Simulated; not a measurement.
# Molecular dynamics of BH6N2

The input (input.yaml):

```yaml
crystal:
  periodic: [false, false, false]
  atoms:
    - { symbol: B, position_ang: [0.002626, -0.01101, -0.166656] }
    - { symbol: H, position_ang: [0.014903, -0.43502, 1.442796] }
    - { symbol: "N", position_ang: [1.252857, 0.082945, -0.786559] }
    - { symbol: H, position_ang: [2.114464, -0.095073, -0.289573] }
    - { symbol: H, position_ang: [1.391435, 0.331617, -1.761061] }
    - { symbol: "N", position_ang: [-1.261588, 0.205041, -0.724664] }
    - { symbol: H, position_ang: [-2.11097, 0.11076, -0.185425] }
    - { symbol: H, position_ang: [-1.423485, 0.468038, -1.691767] }
    - { symbol: H, position_ang: [0.019761, -0.6573, 2.29291] }
magnetization:
  spin_polarized: true
  initial_magnetization: 1
basis:
  gaussian: { orbitals: def2-SVP }
hamiltonian:
  xc: cam_b3lyp
md:
  timestep: 0.5
  n_steps: 200
  ensemble: nve
  temperature: 100.0
  initial_velocities: maxwell_boltzmann
  seed: 4946
```

Run as:

```bash
$ dft run input.yaml --threads 4 --pin off --max-ram 5120MiB --backend cpu --events-out ev --progress --plain --runs-dir out
```

It starts at the highest image of a converged band, a first-order saddle point between two minima.

Output, in part (one step line in 3, the closing report, with atoms numbered from 0):

```
md step     0: t =     0.00 fs  T =   100.0 K  F+E_penalty+E_count = -3748.55239982 eV  E_kin = 0.090482 eV  conserved = -3748.46191782 eV  (27 SCF iters)
md step     3: t =     1.50 fs  T =    81.4 K  F+E_penalty+E_count = -3748.53513407 eV  E_kin = 0.073672 eV  conserved = -3748.46146180 eV  (27 SCF iters)
md step     6: t =     3.00 fs  T =    73.3 K  F+E_penalty+E_count = -3748.52774851 eV  E_kin = 0.066352 eV  conserved = -3748.46139655 eV  (28 SCF iters)
md step     9: t =     4.50 fs  T =    83.9 K  F+E_penalty+E_count = -3748.53777109 eV  E_kin = 0.075909 eV  conserved = -3748.46186180 eV  (28 SCF iters)
md step    12: t =     6.00 fs  T =    64.0 K  F+E_penalty+E_count = -3748.51932518 eV  E_kin = 0.057873 eV  conserved = -3748.46145216 eV  (27 SCF iters)
md step    15: t =     7.50 fs  T =    59.4 K  F+E_penalty+E_count = -3748.51512054 eV  E_kin = 0.053742 eV  conserved = -3748.46137901 eV  (27 SCF iters)
md step    18: t =     9.00 fs  T =    77.7 K  F+E_penalty+E_count = -3748.53215373 eV  E_kin = 0.070295 eV  conserved = -3748.46185833 eV  (27 SCF iters)
md step    21: t =    10.50 fs  T =    67.2 K  F+E_penalty+E_count = -3748.52223932 eV  E_kin = 0.060817 eV  conserved = -3748.46142222 eV  (27 SCF iters)
md step    24: t =    12.00 fs  T =    73.3 K  F+E_penalty+E_count = -3748.52771567 eV  E_kin = 0.066328 eV  conserved = -3748.46138765 eV  (26 SCF iters)
md step    27: t =    13.50 fs  T =   100.1 K  F+E_penalty+E_count = -3748.55239531 eV  E_kin = 0.090538 eV  conserved = -3748.46185691 eV  (28 SCF iters)
md step    30: t =    15.00 fs  T =    97.0 K  F+E_penalty+E_count = -3748.54928162 eV  E_kin = 0.087812 eV  conserved = -3748.46147011 eV  (27 SCF iters)
md step    33: t =    16.50 fs  T =   106.9 K  F+E_penalty+E_count = -3748.55815209 eV  E_kin = 0.096735 eV  conserved = -3748.46141687 eV  (26 SCF iters)
md step    36: t =    18.00 fs  T =   134.8 K  F+E_penalty+E_count = -3748.58380500 eV  E_kin = 0.121930 eV  conserved = -3748.46187456 eV  (27 SCF iters)
md step    39: t =    19.50 fs  T =   131.1 K  F+E_penalty+E_count = -3748.58007678 eV  E_kin = 0.118633 eV  conserved = -3748.46144390 eV  (27 SCF iters)
md step    42: t =    21.00 fs  T =   140.6 K  F+E_penalty+E_count = -3748.58861527 eV  E_kin = 0.127195 eV  conserved = -3748.46142019 eV  (27 SCF iters)
md step    45: t =    22.50 fs  T =   166.1 K  F+E_penalty+E_count = -3748.61214236 eV  E_kin = 0.150282 eV  conserved = -3748.46186073 eV  (28 SCF iters)
md step    48: t =    24.00 fs  T =   160.5 K  F+E_penalty+E_count = -3748.60672111 eV  E_kin = 0.145248 eV  conserved = -3748.46147328 eV  (27 SCF iters)
md step    51: t =    25.50 fs  T =   167.4 K  F+E_penalty+E_count = -3748.61283955 eV  E_kin = 0.151424 eV  conserved = -3748.46141557 eV  (27 SCF iters)
md step    54: t =    27.00 fs  T =   192.4 K  F+E_penalty+E_count = -3748.63597158 eV  E_kin = 0.174112 eV  conserved = -3748.46185915 eV  (27 SCF iters)
md step    57: t =    28.50 fs  T =   188.0 K  F+E_penalty+E_count = -3748.63151245 eV  E_kin = 0.170076 eV  conserved = -3748.46143679 eV  (27 SCF iters)
md step    60: t =    30.00 fs  T =   197.9 K  F+E_penalty+E_count = -3748.64049651 eV  E_kin = 0.179088 eV  conserved = -3748.46140813 eV  (27 SCF iters)
md step    63: t =    31.50 fs  T =   225.7 K  F+E_penalty+E_count = -3748.66606373 eV  E_kin = 0.204210 eV  conserved = -3748.46185357 eV  (29 SCF iters)
md step    66: t =    33.00 fs  T =   223.2 K  F+E_penalty+E_count = -3748.66346193 eV  E_kin = 0.201980 eV  conserved = -3748.46148146 eV  (27 SCF iters)
md step    69: t =    34.50 fs  T =   231.9 K  F+E_penalty+E_count = -3748.67128119 eV  E_kin = 0.209861 eV  conserved = -3748.46142049 eV  (27 SCF iters)
md step    72: t =    36.00 fs  T =   257.4 K  F+E_penalty+E_count = -3748.69474216 eV  E_kin = 0.232866 eV  conserved = -3748.46187638 eV  (27 SCF iters)
md step    75: t =    37.50 fs  T =   250.9 K  F+E_penalty+E_count = -3748.68842884 eV  E_kin = 0.226993 eV  conserved = -3748.46143629 eV  (27 SCF iters)
md step    78: t =    39.00 fs  T =   258.4 K  F+E_penalty+E_count = -3748.69519972 eV  E_kin = 0.233780 eV  conserved = -3748.46141976 eV  (26 SCF iters)
md step    81: t =    40.50 fs  T =   282.0 K  F+E_penalty+E_count = -3748.71698512 eV  E_kin = 0.255115 eV  conserved = -3748.46187048 eV  (27 SCF iters)
md step    84: t =    42.00 fs  T =   273.3 K  F+E_penalty+E_count = -3748.70878435 eV  E_kin = 0.247321 eV  conserved = -3748.46146370 eV  (27 SCF iters)
md step    87: t =    43.50 fs  T =   276.9 K  F+E_penalty+E_count = -3748.71195000 eV  E_kin = 0.250502 eV  conserved = -3748.46144824 eV  (26 SCF iters)
md step    90: t =    45.00 fs  T =   293.6 K  F+E_penalty+E_count = -3748.72750186 eV  E_kin = 0.265625 eV  conserved = -3748.46187705 eV  (26 SCF iters)
md step    93: t =    46.50 fs  T =   278.1 K  F+E_penalty+E_count = -3748.71300977 eV  E_kin = 0.251603 eV  conserved = -3748.46140717 eV  (27 SCF iters)
md step    96: t =    48.00 fs  T =   279.5 K  F+E_penalty+E_count = -3748.71434216 eV  E_kin = 0.252897 eV  conserved = -3748.46144500 eV  (27 SCF iters)
md step    99: t =    49.50 fs  T =   294.7 K  F+E_penalty+E_count = -3748.72849198 eV  E_kin = 0.266641 eV  conserved = -3748.46185101 eV  (27 SCF iters)
md step   102: t =    51.00 fs  T =   280.1 K  F+E_penalty+E_count = -3748.71491654 eV  E_kin = 0.253482 eV  conserved = -3748.46143481 eV  (27 SCF iters)
md step   105: t =    52.50 fs  T =   281.0 K  F+E_penalty+E_count = -3748.71571092 eV  E_kin = 0.254235 eV  conserved = -3748.46147619 eV  (26 SCF iters)
md step   108: t =    54.00 fs  T =   292.3 K  F+E_penalty+E_count = -3748.72637795 eV  E_kin = 0.264518 eV  conserved = -3748.46185962 eV  (26 SCF iters)
md step   111: t =    55.50 fs  T =   272.9 K  F+E_penalty+E_count = -3748.70835116 eV  E_kin = 0.246949 eV  conserved = -3748.46140260 eV  (27 SCF iters)
md step   114: t =    57.00 fs  T =   271.2 K  F+E_penalty+E_count = -3748.70684416 eV  E_kin = 0.245385 eV  conserved = -3748.46145948 eV  (27 SCF iters)
md step   117: t =    58.50 fs  T =   281.4 K  F+E_penalty+E_count = -3748.71642942 eV  E_kin = 0.254573 eV  conserved = -3748.46185602 eV  (26 SCF iters)
md step   120: t =    60.00 fs  T =   261.5 K  F+E_penalty+E_count = -3748.69802635 eV  E_kin = 0.236612 eV  conserved = -3748.46141399 eV  (27 SCF iters)
md step   123: t =    61.50 fs  T =   259.5 K  F+E_penalty+E_count = -3748.69630434 eV  E_kin = 0.234819 eV  conserved = -3748.46148494 eV  (27 SCF iters)
md step   126: t =    63.00 fs  T =   267.4 K  F+E_penalty+E_count = -3748.70378888 eV  E_kin = 0.241920 eV  conserved = -3748.46186859 eV  (26 SCF iters)
md step   129: t =    64.50 fs  T =   243.7 K  F+E_penalty+E_count = -3748.68189904 eV  E_kin = 0.220528 eV  conserved = -3748.46137149 eV  (27 SCF iters)
md step   132: t =    66.00 fs  T =   241.0 K  F+E_penalty+E_count = -3748.67957885 eV  E_kin = 0.218105 eV  conserved = -3748.46147432 eV  (27 SCF iters)
md step   135: t =    67.50 fs  T =   248.6 K  F+E_penalty+E_count = -3748.68676180 eV  E_kin = 0.224904 eV  conserved = -3748.46185768 eV  (27 SCF iters)
md step   138: t =    69.00 fs  T =   226.7 K  F+E_penalty+E_count = -3748.66647843 eV  E_kin = 0.205126 eV  conserved = -3748.46135254 eV  (27 SCF iters)
md step   141: t =    70.50 fs  T =   229.3 K  F+E_penalty+E_count = -3748.66902463 eV  E_kin = 0.207506 eV  conserved = -3748.46151910 eV  (26 SCF iters)
md step   144: t =    72.00 fs  T =   239.3 K  F+E_penalty+E_count = -3748.67837157 eV  E_kin = 0.216525 eV  conserved = -3748.46184637 eV  (26 SCF iters)
md step   147: t =    73.50 fs  T =   220.5 K  F+E_penalty+E_count = -3748.66084632 eV  E_kin = 0.199508 eV  conserved = -3748.46133851 eV  (26 SCF iters)
md step   150: t =    75.00 fs  T =   226.6 K  F+E_penalty+E_count = -3748.66652454 eV  E_kin = 0.205007 eV  conserved = -3748.46151719 eV  (29 SCF iters)
md step   153: t =    76.50 fs  T =   238.5 K  F+E_penalty+E_count = -3748.67759741 eV  E_kin = 0.215754 eV  conserved = -3748.46184299 eV  (26 SCF iters)
md step   156: t =    78.00 fs  T =   222.3 K  F+E_penalty+E_count = -3748.66246596 eV  E_kin = 0.201130 eV  conserved = -3748.46133626 eV  (26 SCF iters)
md step   159: t =    79.50 fs  T =   232.1 K  F+E_penalty+E_count = -3748.67160330 eV  E_kin = 0.210052 eV  conserved = -3748.46155093 eV  (26 SCF iters)
md step   162: t =    81.00 fs  T =   245.9 K  F+E_penalty+E_count = -3748.68428789 eV  E_kin = 0.222454 eV  conserved = -3748.46183351 eV  (26 SCF iters)
md step   165: t =    82.50 fs  T =   231.7 K  F+E_penalty+E_count = -3748.67097597 eV  E_kin = 0.209636 eV  conserved = -3748.46133983 eV  (27 SCF iters)
md step   168: t =    84.00 fs  T =   242.6 K  F+E_penalty+E_count = -3748.68104946 eV  E_kin = 0.219515 eV  conserved = -3748.46153403 eV  (27 SCF iters)
md step   171: t =    85.50 fs  T =   257.0 K  F+E_penalty+E_count = -3748.69435744 eV  E_kin = 0.232495 eV  conserved = -3748.46186199 eV  (27 SCF iters)
md step   174: t =    87.00 fs  T =   241.1 K  F+E_penalty+E_count = -3748.67950868 eV  E_kin = 0.218188 eV  conserved = -3748.46132049 eV  (27 SCF iters)
md step   177: t =    88.50 fs  T =   252.2 K  F+E_penalty+E_count = -3748.68974522 eV  E_kin = 0.228172 eV  conserved = -3748.46157306 eV  (27 SCF iters)
md step   180: t =    90.00 fs  T =   264.4 K  F+E_penalty+E_count = -3748.70102623 eV  E_kin = 0.239191 eV  conserved = -3748.46183498 eV  (27 SCF iters)
md step   183: t =    91.50 fs  T =   248.5 K  F+E_penalty+E_count = -3748.68616024 eV  E_kin = 0.224852 eV  conserved = -3748.46130856 eV  (27 SCF iters)
md step   186: t =    93.00 fs  T =   260.9 K  F+E_penalty+E_count = -3748.69765833 eV  E_kin = 0.236089 eV  conserved = -3748.46156897 eV  (26 SCF iters)
md step   189: t =    94.50 fs  T =   273.0 K  F+E_penalty+E_count = -3748.70885039 eV  E_kin = 0.246984 eV  conserved = -3748.46186610 eV  (27 SCF iters)
md step   192: t =    96.00 fs  T =   254.4 K  F+E_penalty+E_count = -3748.69145394 eV  E_kin = 0.230156 eV  conserved = -3748.46129826 eV  (27 SCF iters)
md step   195: t =    97.50 fs  T =   264.3 K  F+E_penalty+E_count = -3748.70076729 eV  E_kin = 0.239146 eV  conserved = -3748.46162122 eV  (29 SCF iters)
md step   198: t =    99.00 fs  T =   270.3 K  F+E_penalty+E_count = -3748.70640847 eV  E_kin = 0.244598 eV  conserved = -3748.46181069 eV  (27 SCF iters)
md step   200: t =   100.00 fs  T =   255.7 K  F+E_penalty+E_count = -3748.69280937 eV  E_kin = 0.231374 eV  conserved = -3748.46143552 eV  (29 SCF iters)
Total energy: -3748.69294885 eV, -137.7619249149 hartree
Atom 0 at     0.074870    -0.069237    -0.369505 Å, force    -0.351601     0.077365     0.212935 eV/Å
Atom 1 at    -0.726339    -0.933589     5.009265 Å, force     0.057523     0.091683    -0.116068 eV/Å
Atom 2 at     1.286051     0.164251    -1.018434 Å, force     0.553828    -0.244284     0.244425 eV/Å
Atom 3 at     2.180932    -0.099261    -0.609506 Å, force    -0.355783     0.059599    -0.106457 eV/Å
Atom 4 at     1.386480     0.537025    -1.951338 Å, force    -0.061031     0.162276    -0.298967 eV/Å
Atom 5 at    -1.230437     0.228665    -0.792461 Å, force    -0.408684    -0.325821     0.898373 eV/Å
Atom 6 at    -2.051411     0.099292    -0.183008 Å, force     0.737900     0.056692    -0.548158 eV/Å
Atom 7 at    -1.449599     0.673992    -1.667990 Å, force    -0.114895     0.214369    -0.400115 eV/Å
Atom 8 at    -1.002847    -1.388093     5.550035 Å, force    -0.057258    -0.091878     0.114031 eV/Å
Dipole moment:    -0.013193     0.167758    -0.332286 e Å
```

The run went to its last step. The conserved energy stayed within 0.076 meV per atom of its start (net change 0.054 meV per atom), so the integration is sound. The kinetic energy rose, since the run started high on the potential surface and went downhill. It ends in pieces (BH4N2 + H2), so much of that is their flight and rotation, not heat. A run of 0.1 ps of so small a system gives no equilibrium averages.

Between its relaxed ends the band would form H2–H9 and break B1–H2. These pairs go: H2–H9 0.88 → 0.76 Å, B1–H2 1.66 → 5.51 Å. In the last frame they stand as after the step (other bonds may differ from the relaxed reactants and products). It ends as BH4N2 + H2. Pairs count as bonded within 1.25 times the sum of covalent radii (0.12 Å more for H–H).

Last frame:

```xyz
9
Properties=species:S:1:pos:R:3
B 0.075 -0.069 -0.369
H -0.726 -0.934 5.009
N 1.286 0.164 -1.018
H 2.181 -0.099 -0.610
H 1.387 0.537 -1.951
N -1.230 0.229 -0.792
H -2.051 0.099 -0.183
H -1.450 0.674 -1.668
H -1.003 -1.388 5.550
```

Time of the run: 3.5 min on 4 threads of Intel(R) Xeon(R) Platinum 8259CL CPU @ 2.50GHz (Skylake/Cascade Lake) (shared host), peak memory 0.2 GiB.
